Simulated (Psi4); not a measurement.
**A workflow on CH4AlCl (SMILES [CH3][AlH][Cl])**

Wanted: a structure relaxation (r2SCAN-3c/def2-mTZVPP), then vibrational wavenumbers of CH4AlCl. 

The calculation is run with Psi4 1.11.

## 1. The system as given

CH4AlCl has 7 atoms, charge 0, and is taken as a singlet. As SMILES, `[CH3][AlH][Cl]`. All atoms were displaced at random from a relaxed shape. The run starts from this shape.

Bond lengths: C1–Al2 2.001 Å, Al2–Cl3 1.976 Å, C1–H4 0.941 Å, C1–H5 1.138 Å, C1–H6 1.193 Å, Al2–H7 1.460 Å. Angles: C1–Al2–Cl3 118.1°, C1–Al2–H7 121.5°, Cl3–Al2–H7 120.0°, Al2–C1–H4 114.9°, Al2–C1–H5 110.6°, Al2–C1–H6 106.8°, H4–C1–H5 116.8°, H4–C1–H6 102.1°, H5–C1–H6 104.1°.

## 2. A geometry optimisation at r2SCAN-3c/def2-mTZVPP (density fitting) (run 1)

calc.inp

```
memory 1600 mb

molecule {
  0 1
  C
  Al 1 2.000636
  Cl 2 1.975938 1 118.09259
  H 1 0.940707 2 114.93791 3 127.58359
  H 1 1.137868 4 116.76802 2 131.99518
  H 1 1.192678 4 102.05289 5 112.78857
  H 2 1.46014 3 119.95825 5 175.17585
  units angstrom
  symmetry c1
}

set {
  geom_maxiter 60
}

E, wfn = optimize("r2scan-3c", return_wfn=True)
```

The run is started by

```
psi4 calc.inp calc.out -n 1
```

calc.out:

```text
[...]
  Running in c1 symmetry.
[...]
  Nuclear repulsion =  129.584933552178626
[...]
  Multiplicity = 1
[...]
  Nalpha       = 20
  Nbeta        = 20
[...]
    Number of basis functions: 88
[...]
   @DF-RKS iter   1:  -742.75187047983911   -1.09193e-01   9.76549e-03 ADIIS/DIIS
[...]
   @DF-RKS iter   6:  -743.15234210173139   -1.36424e-12   3.59959e-09 DIIS
[...]
    Orbital Energies [Eh]
    ---------------------
    Doubly Occupied:
       1A   -101.195236     2A    -55.791477     3A    -10.019654
       4A     -9.351809     5A     -7.093538     6A     -7.090248
       7A     -7.089027     8A     -4.088010     9A     -2.631416
      10A     -2.624321    11A     -2.620298    12A     -0.764300
      13A     -0.657968    14A     -0.395210    15A     -0.377102
      16A     -0.374456    17A     -0.318094    18A     -0.305114
      19A     -0.302117    20A     -0.266367
[...]
  @DF-RKS Final Energy:  -743.15234210173139
   => Energetics <=
    Nuclear Repulsion Energy =            125.1977951724380063
    One-Electron Energy =               -1275.7096194518271659
    Two-Electron Energy =                 461.1398152261619998
    DFT Exchange-Correlation Energy =     -53.7812727179257521
    Empirical Dispersion Energy =           0.0009396694215483
    VV10 Nonlocal Energy =                  0.0000000000000000
    Total Energy =                       -743.1523421017313922
[...]
 Multipole Moments:
 ------------------------------------------------------------------------------------
     Multipole            Electronic (a.u.)      Nuclear  (a.u.)        Total (a.u.)
 ------------------------------------------------------------------------------------
 L = 1.  Multiply by 2.5417464519 to convert [e a0] to [Debye]
 Dipole X            :          0.0013711           -0.0017948           -0.0004237
 Dipole Y            :         -3.9440582            4.4441119            0.5000536
 Dipole Z            :          6.1966018           -6.7683950           -0.5717932
 Magnitude           :                                                    0.7596060
[...]
  -Total Gradient:
     Atom            X                  Y                   Z
    ------   -----------------  -----------------  -----------------
       1        0.000053106812    -0.000055368423    -0.000062891686
       2       -0.000016354546     0.000202836421    -0.000037953371
       3        0.000004935479     0.000049619153    -0.000016267326
       4        0.000007534889     0.000014542908    -0.000041247087
       5       -0.000002334173     0.000061202209    -0.000061996408
       6       -0.000049089272     0.000098147008    -0.000050693741
       7        0.000003683151     0.000135331737    -0.000113776548
[...]
    Final optimized geometry and variables:
    Molecular point group: c1
    Full point group: C1
    Geometry (in Angstrom), charge = 0, multiplicity = 1:
    C
    AL            1    1.942797
    CL            2    2.117877      1  117.919335
    H             1    1.094610      2  112.447138      3 -179.458683
    H             1    1.096454      4  107.818861      2  122.860743
    H             1    1.096272      4  107.853775      5  114.184786
    H             2    1.578143      3  116.326972      5  159.082568
    Psi4 run time: 0:03:13.53
[...]
```

Standard output:

```text
Optimizer: Optimization complete!
```

Wall time 3.2 min (1 thread of Intel Xeon Platinum 8488C (Sapphire Rapids), shared host); peak memory 1 GiB.

Step by step:

```tsv
step	energy from the first frame kept (eV)	largest force (eV/Å)
0	0.0000	9.8730
2	-1.0318	0.6094
4	-1.0510	0.2842
6	-1.0592	0.0205
8	-1.0593	0.0105
10	-1.0601	0.0524
12	-0.1821	3.5454
14	-1.0591	0.0765
16	-1.0597	0.1307
18	-1.0610	0.1020
20	-1.0626	0.1837
22	-1.0631	0.1500
24	-1.0636	0.0799
26	-1.0640	0.0118
28	-1.0641	0.0106
```

After the run. Bond lengths: C1–Al2 1.943 Å, Al2–Cl3 2.118 Å, C1–H4 1.095 Å, C1–H5 1.096 Å, C1–H6 1.096 Å, Al2–H7 1.578 Å. Angles: C1–Al2–Cl3 117.9°, C1–Al2–H7 125.8°, Cl3–Al2–H7 116.3°, Al2–C1–H4 112.4°, Al2–C1–H5 111.1°, Al2–C1–H6 111.2°, H4–C1–H5 107.8°, H4–C1–H6 107.9°, H5–C1–H6 106.1°.

## 3. Vibrational wavenumbers at r2SCAN-3c/def2-mTZVPP (density fitting) (run 2)

ch4alcl.py

```python
import psi4

psi4.set_memory('1600 MB')
psi4.set_num_threads(1)
psi4.core.set_output_file('run.log', False)

geom = psi4.geometry("""
C     -0.649458     0.635816    -0.292618
Al     0.891650    -0.471457     0.123786
Cl     0.673898    -1.950192     1.624228
H     -0.440804     1.361559    -1.085039
H     -0.987524     1.191048     0.590354
H     -1.501655     0.024793    -0.612343
H      2.310568    -0.371574    -0.559759
""")

options = {'reference': 'rks', 't': 400.0, 'rotational_symmetry_number': 1}
psi4.set_options(options)

e, wfn = psi4.frequencies("r2scan-3c", molecule=geom, return_wfn=True)
print(f'r2scan-3c energy: {e:.10f} Eh')
print('wavenumbers / cm^-1:', wfn.frequencies().np.round(1))
for k, v in sorted(psi4.core.scalar_variables().items()):
    print(f'{k:45s} {v:18.10f}')
```

The run is started by

```
python ch4alcl.py
```

run.log:

```text
[...]
  Running in c1 symmetry.
[...]
  Nuclear repulsion =  125.197811064514156
[...]
  Multiplicity = 1
[...]
  Nalpha       = 20
  Nbeta        = 20
[...]
    Number of basis functions: 88
[...]
   @DF-RKS iter   1:  -742.81860851621138   -2.36843e-01   9.45917e-03 DIIS/ADIIS
[...]
   @DF-RKS iter  12:  -743.15234122385789   -2.27374e-13   2.26682e-09 DIIS
[...]
    Orbital Energies [Eh]
    ---------------------
    Doubly Occupied:
       1A   -101.195277     2A    -55.791531     3A    -10.019596
       4A     -9.351850     5A     -7.093579     6A     -7.090287
       7A     -7.089067     8A     -4.088050     9A     -2.631455
      10A     -2.624359    11A     -2.620341    12A     -0.764336
      13A     -0.658013    14A     -0.395198    15A     -0.377240
      16A     -0.374375    17A     -0.318085    18A     -0.305135
      19A     -0.302147    20A     -0.266354
[...]
  @DF-RKS Final Energy:  -743.15234122385789
   => Energetics <=
    Nuclear Repulsion Energy =            125.1972374759950810
    One-Electron Energy =               -1275.7074650021236266
    Two-Electron Energy =                 461.1382379162195093
    DFT Exchange-Correlation Energy =     -53.7812914908669768
    Empirical Dispersion Energy =           0.0009398769180823
    VV10 Nonlocal Energy =                  0.0000000000000000
    Total Energy =                       -743.1523412238578885
[...]
 Multipole Moments:
 ------------------------------------------------------------------------------------
     Multipole            Electronic (a.u.)      Nuclear  (a.u.)        Total (a.u.)
 ------------------------------------------------------------------------------------
 L = 1.  Multiply by 2.5417464519 to convert [e a0] to [Debye]
 Dipole X            :          2.7980076           -2.9832934           -0.1852858
 Dipole Y            :         -5.4582075            6.0282514            0.5700439
 Dipole Z            :          4.0430462           -4.5079300           -0.4648838
 Magnitude           :                                                    0.7585499
[...]
  -Total Gradient:
     Atom            X                  Y                   Z
    ------   -----------------  -----------------  -----------------
       1       -0.000312649313    -0.000195507916    -0.000256296113
       2       -0.000085188433     0.000112410488    -0.000006964884
       3       -0.000004034941     0.000020191768    -0.000035623129
       4        0.000036857782     0.000073180555     0.000000300684
       5       -0.000084772823     0.000015659769    -0.000080244989
       6        0.000256897513     0.000283654413     0.000187372424
       7        0.000159977038     0.000156164114    -0.000241245751
[...]
  ==> Harmonic Vibrational Analysis <==
[...]
  Freq [cm^-1]                 35.8571             168.3419            382.9173
[...]
  IR activ [km/mol]             0.1277              6.5976             52.8244
[...]
  Freq [cm^-1]                 488.1441            603.0425            668.1750
[...]
  IR activ [km/mol]            54.3401             31.3026             70.7940
[...]
  Freq [cm^-1]                 680.6048            768.4115           1242.8130
[...]
  IR activ [km/mol]            95.0092             242.4833            41.7369
[...]
  Freq [cm^-1]                1442.8680           1443.0234           1962.9439
[...]
  IR activ [km/mol]             6.9522              4.6830             171.3929
[...]
  Freq [cm^-1]                3017.3966           3098.4531           3116.0480
[...]
  IR activ [km/mol]             1.2216              2.2094              4.1076
[...]
  Total E_0, Enthalpy at 0 [K]                                                         -743.10878572 [Eh]
[...]
  Total H, Enthalpy at  400.00 [K]                                                     -743.09922354 [Eh]
[...]
  Total G, Gibbs energy at  400.00 [K]                                                 -743.15070179 [Eh]
[...]
```

Standard output:

```text
Warning: used thermodynamics relations inappropriate for low-frequency modes: ['35.8571' '168.3419' '382.9173' '488.1441' '603.0425']
r2scan-3c energy: -743.1523421020 Eh
wavenumbers / cm^-1: [  35.9  168.3  382.9  488.1  603.   668.2  680.6  768.4 1242.8 1442.9
 1443.  1962.9 3017.4 3098.5 3116. ]
CURRENT ENERGY                                   -743.1523421020
CURRENT REFERENCE ENERGY                         -743.1523421020
DD SOLVATION ENERGY                                 0.0000000000
DFT FUNCTIONAL TOTAL ENERGY                      -743.1532817720
DFT TOTAL ENERGY                                 -743.1523421020
DFT VV10 ENERGY                                     0.0000000000
DFT XC ENERGY                                     -53.7812724390
DISPERSION CORRECTION ENERGY                       -0.0012101736
ENTHALPY                                         -743.0992235369
ENTHALPY CORRECTION                                 0.0531185651
FINDIF NUMBER                                      37.0000000000
GIBBS FREE ENERGY                                -743.1507017851
GIBBS FREE ENERGY CORRECTION                        0.0016403169
GRID ELECTRONS ALPHA                               20.0000092574
GRID ELECTRONS BETA                                20.0000092574
GRID ELECTRONS TOTAL                               40.0000185148
NUCLEAR REPULSION ENERGY                          125.1978110645
ONE-ELECTRON ENERGY                             -1275.7096462315
PCM POLARIZATION ENERGY                             0.0000000000
PE ENERGY                                           0.0000000000
R2SCAN3C DISPERSION CORRECTION ENERGY              -0.0012101736
SCF ITERATION ENERGY                             -743.1523421020
SCF ITERATIONS                                     12.0000000000
SCF TOTAL ENERGY                                 -743.1523421020
THERMAL ENERGY                                   -743.1004902611
THERMAL ENERGY CORRECTION                           0.0518518409
TWO-ELECTRON ENERGY                               461.1398258340
ZERO K ENTHALPY                                  -743.1087857238
ZPVE                                                0.0435563782
```

It took 5.5 min on 1 thread of Intel Xeon Platinum 8488C (Sapphire Rapids), shared host; peak memory 1 GiB.

## 4. What came out

| quantity | value |
| --- | --- |
| run 1, r2SCAN-3c/def2-mTZVPP: total energy at the end | -743.15234 Eh |
| run 1, r2SCAN-3c/def2-mTZVPP: dipole moment | 1.93 D |
| run 1, r2SCAN-3c/def2-mTZVPP: HOMO energy | -7.25 eV |
| run 1, r2SCAN-3c/def2-mTZVPP: LUMO energy | -1.62 eV |
| run 1, r2SCAN-3c/def2-mTZVPP: HOMO–LUMO gap | 5.63 eV |
| run 2, r2SCAN-3c/def2-mTZVPP: lowest harmonic wavenumber | 36 cm⁻¹ |
| run 2, r2SCAN-3c/def2-mTZVPP: highest harmonic wavenumber | 3116 cm⁻¹ |
| run 2, r2SCAN-3c/def2-mTZVPP: zero-point energy | 114.4 kJ/mol |
| run 2, r2SCAN-3c/def2-mTZVPP: ideal-gas entropy at 400 K (symmetry number 1 as used) | 80.8 cal/(mol K) |

In words: The optimisation (run 1, r2SCAN-3c/def2-mTZVPP) took 29 steps and changed the energy by -1.064 eV. All 15 modes (run 2, r2SCAN-3c/def2-mTZVPP) are real, so the shape is a minimum at this level.
